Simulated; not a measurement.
Input file:

```yaml
crystal:
  periodic: [false, false, false]
  atoms:
    - {symbol: Si, position_ang: [0.000000, 0.000000, 0.030146]}
    - {symbol: N, position_ang: [0.000000, 0.000000, -1.987642]}
    - {symbol: H, position_ang: [0.000000, 0.000000, 1.957495]}
basis:
  gaussian: {orbitals: 6-31G}
magnetization: {spin_polarized: false}
correlation: {method: ccsdt_q, electrons: outside_noble_gas, diis_vectors: 4}
scf: {lower_state_search: off}
```

```sh
$ dft run in.yaml --threads 1 --pin off --events-out ev --progress --plain --max-ram 2393MiB
```

Output:

```
these checks for a lower state are left out or cut short: stability, starts, cluster_reference, orbital_swaps, neighbouring_geometries, increment
508 factors; integrals over basis functions are off by at most 4.5e-8 eV
mean field evaluation 1: about -9340.0940 eV, gradient 5.3e1 eV
mean field evaluation 2: about -9340.0946 eV, gradient 5.3e1 eV
mean field evaluation 4: about -9349.0870 eV, gradient 1.2e1 eV
mean field evaluation 8: about -9349.7221 eV, gradient 4.8e-1 eV
mean field -9349.72300248 eV, -343.5959828714 hartree, gradient 1.8e-6 eV, S^2 0.000000; 0 other end points of the search recorded, 0 dependent functions left out
6 core orbitals not correlated: weight in the atoms' cores, before any rotation towards them, 1.000 or more for the frozen orbitals, at most 0.000 for the correlated occupied ones
reference -9349.72300248 eV, -343.5959828714 hartree; 5, 5 occupied and 13, 13 virtual orbitals, 508 factors
second order -6.97070295 eV of doubles, -0.00000000 eV of singles
cycle   1  -5.21441778 eV  change     1.8e0 eV  update   4.3e-1
cycle   2  -6.84473232 eV  change    -1.6e0 eV  update   4.4e-1
cycle   3  -7.40664925 eV  change   -5.6e-1 eV  update   1.2e-1
cycle   4  -7.83170893 eV  change   -4.3e-1 eV  update   8.4e-2
cycle   5  -7.84366987 eV  change   -1.2e-2 eV  update   3.4e-2
cycle   6  -7.96416951 eV  change   -1.2e-1 eV  update   2.2e-2
...
cycle  21  -8.02241924 eV  change    3.2e-5 eV  update   1.1e-5
cycle  22  -8.02241013 eV  change    9.1e-6 eV  update   5.7e-6
cycle  23  -8.02239623 eV  change    1.4e-5 eV  update   3.5e-6
cycle  24  -8.02239964 eV  change   -3.4e-6 eV  update   2.6e-6
cycle  25  -8.02239330 eV  change    6.3e-6 eV  update   1.9e-6
cycle  26  -8.02239287 eV  change    4.3e-7 eV  update   7.1e-7
cycle  27  -8.02239189 eV  change    9.9e-7 eV  update   5.4e-7
cycle  28  -8.02239150 eV  change    3.9e-7 eV  update   3.4e-7
cycle  29  -8.02239020 eV  change    1.3e-6 eV  update   2.5e-7
cycle  30  -8.02239015 eV  change    4.6e-8 eV  update   1.7e-7
perturbative correction -0.21290528 eV, -0.0078241247 hartree
Total energy: -9357.95829791 eV, -343.8986243963 hartree
Checks for a lower state left out: stability, starts, cluster_reference, orbital_swaps, neighbouring_geometries, increment
```

Ran on 1 thread of Arm Neoverse V1, shared host: 0.96 s wall, 0.08 GiB peak host memory.
